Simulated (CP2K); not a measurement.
**SiO2 (silicon dioxide molecule) at Pade/SZV-MOLOPT-SR-GTH (core potential)**

What is the vertical ionisation energy of SiO2 (silicon dioxide molecule) at Pade/SZV-MOLOPT-SR-GTH (core potential)? 

The results are computed with CP2K 2026.2.

4 further runs of the same task are left out: 2 that didn't finish, 2 set aside as unsound or not needed.

## 1. Starting point

SiO2 has 3 atoms, charge 0, and is taken as a singlet. SMILES: `O=[Si]=O`. The shape is that of a PBE0-D4/def2-TZVP optimisation.

Bond lengths: O1–Si2 1.506 Å, Si2–O3 1.506 Å. Angles: O1–Si2–O3 180.0°.

## 2. The energy at Pade/SZV-MOLOPT-SR-GTH (core potential)

Contents of job.inp:

```
&GLOBAL
 PROJECT job
 RUN_TYPE ENERGY
 PRINT_LEVEL MEDIUM
&END GLOBAL

&FORCE_EVAL
 METHOD QS
 &DFT
  BASIS_SET_FILE_NAME BASIS_MOLOPT
  POTENTIAL_FILE_NAME GTH_POTENTIALS
  CHARGE 0
  MULTIPLICITY 1
  &QS
   METHOD GPW
   EPS_DEFAULT 1.0E-10
  &END QS
  ! real-space grids
  &MGRID
   CUTOFF 400
   REL_CUTOFF 50
   NGRIDS 4
  &END MGRID
  &POISSON
   PERIODIC NONE
   POISSON_SOLVER MULTIPOLE
  &END POISSON
  ! SCF settings
  &SCF
   SCF_GUESS ATOMIC
   EPS_SCF 1.0E-06
   MAX_SCF 100
   ADDED_MOS 10
   &DIAGONALIZATION
    ALGORITHM STANDARD
   &END DIAGONALIZATION
   &MIXING
    METHOD DIRECT_P_MIXING
    ALPHA 0.4
   &END MIXING
  &END SCF
  ! functional
  &XC
   &XC_FUNCTIONAL PADE
   &END XC_FUNCTIONAL
  &END XC
  ! extra output
  &PRINT
   &MOMENTS
    PERIODIC F
    REFERENCE COM
    MAX_MOMENT 1
   &END MOMENTS
   &MO ON
    ENERGIES T
    OCCUPATION_NUMBERS T
    NDIGITS 6
    &EACH
     QS_SCF 0
    &END EACH
    ADD_LAST NUMERIC
   &END MO
   &HIRSHFELD OFF
   &END HIRSHFELD
  &END PRINT
 &END DFT
 ! structure
 &SUBSYS
  &CELL
   ABC [angstrom] 8.4 9.5 8
   PERIODIC NONE
  &END CELL
  &COORD
   O      0.697730     1.229600     0.518760
   Si    -0.000010     0.000000     0.000000
   O     -0.697730    -1.229610    -0.518760
  &END COORD
  &TOPOLOGY
   &CENTER_COORDINATES
   &END CENTER_COORDINATES
  &END TOPOLOGY
  &KIND O
   BASIS_SET SZV-MOLOPT-SR-GTH-q6
   POTENTIAL GTH-PADE-q6
  &END KIND
  &KIND Si
   BASIS_SET SZV-MOLOPT-SR-GTH-q4
   POTENTIAL GTH-PADE-q4
  &END KIND
 &END SUBSYS
&END FORCE_EVAL
```

Launch:

```sh
$ OMP_NUM_THREADS=1 cp2k.psmp -i job.inp -o job.out
```

Log:

```text
CP2K| version string:                                       CP2K version 2026.2
[...]
 GLOBAL| Method name                                                        CP2K
[...]
 GLOBAL| Run type                                                         ENERGY
[...]
 *** WARNING in qs_environment.F:2210 :: More added MOs requested than     ***
 *** available. The full set of unoccupied MOs will be used. Use           ***
 *** 'ADDED_MOS -1' to always use all available MOs and to get rid of this ***
[...]
 DFT| Spin restricted Kohn-Sham (RKS) calculation                            RKS
 DFT| Multiplicity                                                             1
[...]
 DFT| Charge                                                                   0
[...]
 FUNCTIONAL| PADE:
 QS| Method:                                                                 GPW
[...]
 QS| Density cutoff [a.u.]:                                                200.0
[...]
 QS| Relative density cutoff [a.u.]:                                        25.0
[...]
                             - Atoms:                                          3
[...]
                             - Spherical basis functions:                     12
[...]
 Number of electrons:                                                         16
[...]
     1 P_Mix/Diag. 0.40E+00    0.2     1.80797242       -35.6930083988 -3.57E+01
[...]
    14 DIIS/Diag.  0.49E-07    0.2     0.00000008       -35.7202922412 -3.56E-11
  *** SCF run converged in    14 steps ***
[...]
  Overlap energy of the core charge distribution:               0.00000029271810
  Self energy of the core charge distribution:                -92.28187768449314
  Core Hamiltonian energy:                                     25.96153548469189
  Hartree energy:                                              38.58154159695163
  Exchange-correlation energy:                                 -7.98149193105735
  Total energy:                                               -35.72029224118887
[...]
                     Mulliken Population Analysis
 #  Atom  Element  Kind  Atomic population                           Net charge
       1     O        1          6.648567                             -0.648567
       2     Si       2          2.702865                              1.297135
       3     O        1          6.648568                             -0.648568
 # Total charge                             16.000000                  0.000000
[...]
  Dipole moment [Debye]
    X= -0.3978058E-04 Y=  0.2116449E-04 Z=  0.4375560E-06  Total=      0.0000451
 ENERGY| Total FORCE_EVAL ( QS ) energy [hartree]            -35.720292241188865
[...]
```

Run time: 4.2 s. Hardware: 1 thread of Arm Neoverse V1, shared host; peak memory 0.54 GiB.

## 3. The doublet cation, same level

Contents of molecule.xyz:

```xyz
3

O      0.697730     1.229600     0.518760
Si    -0.000010     0.000000     0.000000
O     -0.697730    -1.229610    -0.518760
```

Contents of molecule.inp:

```
&global
  project molecule
  run_type ENERGY
  print_level MEDIUM
&end global

&force_eval
  method QUICKSTEP
  &dft
    basis_set_file_name BASIS_MOLOPT
    potential_file_name GTH_POTENTIALS
    charge 1
    multiplicity 2
    spin_polarized T
    # Quickstep
    &qs
      method GPW
      eps_default 1.0E-10
    &end qs
    # real-space grids
    &mgrid
      cutoff 400
      rel_cutoff 50
      ngrids 4
    &end mgrid
    &poisson
      periodic NONE
      poisson_solver MULTIPOLE
    &end poisson
    &scf
      scf_guess ATOMIC
      eps_scf 1.0E-06
      max_scf 30
      &ot
        minimizer DIIS
        preconditioner FULL_ALL
      &end ot
      &outer_scf
        eps_scf 1.0E-06
        max_scf 8
      &end outer_scf
    &end scf
    # exchange and correlation
    &xc
      &xc_functional PADE
      &end xc_functional
    &end xc
    &print
      &moments
        periodic F
        reference COM
        max_moment 1
      &end moments
      &mo_cubes
        nlumo 1
        nhomo -1
        write_cube F
      &end mo_cubes
      &hirshfeld OFF
      &end hirshfeld
    &end print
  &end dft
  &subsys
    &cell
      abc 8.4 9.5 8
      periodic NONE
    &end cell
    &topology
      coord_file_name molecule.xyz
      coord_file_format XYZ
      &center_coordinates
      &end center_coordinates
    &end topology
    &kind O
      basis_set SZV-MOLOPT-SR-GTH-q6
      potential GTH-PADE-q6
    &end kind
    &kind Si
      basis_set SZV-MOLOPT-SR-GTH-q4
      potential GTH-PADE-q4
    &end kind
  &end subsys
&end force_eval
```

Launch:

```sh
$ OMP_NUM_THREADS=1 cp2k.psmp -i molecule.inp > molecule.out 2>&1
```

Log:

```text
CP2K| version string:                                       CP2K version 2026.2
[...]
 GLOBAL| Method name                                                        CP2K
[...]
 GLOBAL| Run type                                                         ENERGY
[...]
 DFT| Spin unrestricted (spin-polarized) Kohn-Sham calculation               UKS
 DFT| Multiplicity                                                             2
[...]
 DFT| Charge                                                                   1
[...]
 FUNCTIONAL| PADE:
 QS| Method:                                                                 GPW
[...]
 QS| Density cutoff [a.u.]:                                                200.0
[...]
 QS| Relative density cutoff [a.u.]:                                        25.0
[...]
                             - Atoms:                                          3
[...]
                             - Spherical basis functions:                     12
[...]
 Number of electrons:                                                          8
[...]
     1 OT DIIS     0.15E+00    0.4     0.19514827       -34.1820345299 -3.42E+01
[...]
    20 OT DIIS     0.15E+00    0.5     0.00000093       -35.2530785183 -3.37E-09
  *** SCF run converged in    20 steps ***
[...]
  Overlap energy of the core charge distribution:               0.00000029271810
  Self energy of the core charge distribution:                -92.28187768449314
  Core Hamiltonian energy:                                     24.74402788085364
  Hartree energy:                                              39.78433081570203
  Exchange-correlation energy:                                 -7.49955982306000
  Total energy:                                               -35.25307851827937
[...]
                     Mulliken Population Analysis
 #  Atom  Element  Kind  Atomic population (alpha,beta) Net charge  Spin moment
       1     O        1         3.508963     2.906062    -0.415025     0.602901
       2     Si       2         0.982081     1.187865     1.830054    -0.205784
       3     O        1         3.508956     2.906073    -0.415029     0.602883
 # Total charge and spin        8.000000     7.000000     1.000000     1.000000
[...]
  Dipole moment [Debye]
    X= -0.3784637E-04 Y=  0.9313264E-04 Z= -0.4280098E-04  Total=      0.0001093
[...]
 HOMO - LUMO gap [eV] :    0.034796
 ENERGY| Total FORCE_EVAL ( QS ) energy [hartree]            -35.253078518279374
[...]
```

It took 44 s on 1 thread of Arm Neoverse V1, shared host; peak memory 0.59 GiB.

## 4. Summary of results

At Pade/SZV-MOLOPT-SR-GTH (core potential):

| quantity | value |
| --- | --- |
| singlet SiO2: total energy | -35.72029 Eh |
| singlet SiO2: dipole moment | 0.00 D |
| singlet SiO2: HOMO energy | -8.03 eV |
| singlet SiO2: LUMO energy | -2.55 eV |
| singlet SiO2: HOMO–LUMO gap | 5.48 eV |
| doublet cation: total energy | -35.25308 Eh |
| doublet cation: HOMO energy (highest over α and β) | -17.40 eV |
| doublet cation: LUMO energy (lowest over α and β) | -17.37 eV |
| doublet cation: ⟨S²⟩ | 0.765 |
| vertical ionisation energy (to the doublet cation) | 12.714 eV |

**Reading.** Removing an electron at fixed nuclei costs 12.71 eV (293 kcal/mol). The negative HOMO energy of the first species, 8.03 eV, lies 4.68 eV below that difference. In a minimal basis such a difference can be off by several eV, whatever the method.
